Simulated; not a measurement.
Born–Oppenheimer molecular dynamics of ClHSi (3 atoms, charge 0, multiplicity 1). It starts from a relaxed structure.

The calculation used an electronic-structure code, RHF/def2-TZVP.

| Quantity | Value |
| --- | --- |
| ensemble | NVE (velocity Verlet) |
| time step | 1 fs |
| steps asked | 250 |
| starting velocities drawn for | 300 K |
| masses | H 2.014 u |
| seed | 510045 |

First frame:

```xyz
3
Properties=species:S:1:pos:R:3
Si -0.544 0.536 -0.250
Cl 1.277 0.337 0.739
H -0.744 -0.938 -0.503
```

Problem. What does the run give?

Solution. All steps were run.

```yaml
steps_done: 250
time_covered: 250 fs
mean_temperature_over_the_second_half: 152 K
spread_of_the_potential_energy_over_the_second_half: 4.4 meV per atom
mean_potential_energy_of_the_second_half_above_the_start: 6.5 meV per atom
```

The conserved energy stayed within 0.28 meV per atom of its start (net change 0.027 meV per atom), so the integration is sound. The temperature averaged 0.51 of the 300 K drawn at the start: a run that starts near a minimum puts about half its kinetic energy into the potential. A run of 0.25 ps of so small a system gives no equilibrium averages.

Problem. What happens to the structure?

Solution. The same pairs are bonded in the first frame and the last. Pairs count as bonded within 1.25 times the sum of covalent radii (0.12 Å more for H–H). The details hang on the random start.

Problem. How do temperature and energy run in time?

Solution. 
| time (fs) | T (K) | potential energy less start (eV) | conserved less start (meV/atom) |
| --- | --- | --- | --- |
| 0.0 | 300 | 0.000 | 0.00 |
| 20.0 | 229 | 0.009 | 0.03 |
| 40.0 | 102 | 0.026 | 0.17 |
| 60.0 | 22 | 0.037 | 0.27 |
| 80.0 | 40 | 0.034 | 0.24 |
| 100.0 | 180 | 0.016 | 0.09 |
| 120.0 | 275 | 0.003 | 0.00 |
| 140.0 | 266 | 0.004 | 0.03 |
| 160.0 | 191 | 0.014 | 0.12 |
| 180.0 | 68 | 0.031 | 0.20 |
| 200.0 | 9 | 0.038 | 0.24 |
| 220.0 | 50 | 0.033 | 0.22 |
| 240.0 | 135 | 0.022 | 0.15 |

Run time: 2.1 min on 1 thread of Arm Neoverse V1, with other jobs on the host, peak memory 0.11 GiB.
